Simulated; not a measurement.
Molecule: CH, net charge 1, singlet state. SMILES of the parent species: [CH]
Coordinates optimised at B3LYP-D3(BJ)/def2-TZVP:
```
C
H 1 1.1375
```
Charge +1, spin multiplicity 1.

Q: Give the harmonic wavenumbers at B3LYP-D3(BJ)/def2-TZVP (finite differences of forces, unscaled).

A: 2800 cm⁻¹. Zero-point energy 4.0 kcal/mol.

Q: From these and the geometry, give the ideal-gas thermochemistry at 298.15 K and 1 atm (rigid rotor, harmonic oscillator).

A: Point group C∞v, rotational symmetry number 1. Rotational constants 420, 420 GHz. S(trans) 33.64, S(rot) 7.34, S(vib) 0.00, S(elec, spin only) 0.00, S 41.0 cal/(mol K). H(298) - H(0) 2.07 kcal/mol; G - E(el) -6.1 kcal/mol.
